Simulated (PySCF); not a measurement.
Compound: C2F2N (doublet state).
Structure used (GFN2-xTB), in Å, numbered top down from 1:
```xyz
5
C2F2N angstrom
N      2.0404   -0.0297    0.0733
C      0.8825   -0.0119    0.0283
C     -0.4824    0.0081   -0.0208
F     -1.2022    1.1131   -0.0142
F     -1.2296   -1.0768   -0.0837
```

The species is `N#C[C](F)F` [radical].

Level of theory: UKS B3LYP, pcH-1 on C F N, non-relativistic, mean-field spin-orbit, GIAO (PySCF). Geometry: GFN2-xTB; no solvent, vibrations or thermal averaging. Couplings are sensitive to structure, and on GFN2-xTB geometries they can be far from those on DFT ones.

Principal values of hyperfine tensors in MHz (contact and dipolar terms together), for some of the nuclei:

```json
{"atom": "F4", "isotope": "19F", "A1": "-106.02", "A2": "-66.68", "A3": "536.63", "alike by the symmetry of this geometry": "F5"}
{"atom": "C2", "isotope": "13C", "A1": "-88.55", "A2": "-72.98", "A3": "-49.15", "alike by the symmetry of this geometry": "none"}
{"atom": "N1", "isotope": "14N", "A1": "-10.14", "A2": "-5.56", "A3": "44.54", "alike by the symmetry of this geometry": "none"}
```

Task: Split each tensor into its isotropic and traceless parts, and turn a_iso into mT with g = 2.0039.

Result: a_iso = (A1 + A2 + A3)/3, Ti = Ai − a_iso; 1 mT corresponds to 28.047 MHz.

```
atom  a_iso (MHz)  a_iso (mT)       T1       T2      T3
  F4       121.31       4.325  -227.33  -187.99  415.32
  C2       -70.23      -2.504   -18.32    -2.75   21.08
  N1         9.61       0.343   -19.76   -15.17   34.93
```

Task: What spin density at the nucleus of N1 lies behind its contact coupling (g_N = 0.40376)?

Result: a_FC = 800.24 MHz bohr³ × g_N × ρ(0)/(2S). With a_FC = 9.61 MHz and 2S = 1, ρ(0) = 0.02976 bohr⁻³.

Task: C3 (13C, g_N = 1.40482) isn't in the table. Its spin density at the nucleus is 0.06856 bohr⁻³. What is its contact coupling?

Result: By the same relation, a_FC = 77.1 MHz. Its full tensor has the principal values 4.10, 4.38, 222.74 MHz.

Task: Which nucleus of the table has the largest anisotropic coupling, and what is its form?

Result: F4: -227.3, -188.0, 415.3 MHz, rhombic: the two smaller values differ by 9 % of the largest.

Task: What first-order splitting does F4 cause when the field lies along A1, A2 or A3 of its tensor (g taken as isotropic, no quadrupole term)?

Result: 2 lines (I = 1/2), spaced by |A_i|/(g × 13.996): 3.78, 2.38, 19.13 mT along the axes of A1, A2 and A3.

On one thread of an Intel Xeon at 2.50 GHz, shared host with 64 logical CPUs at a one-minute load of 59, this took 51 s wall (grids of density and orbitals included) and 0.44 GiB of memory at its peak.
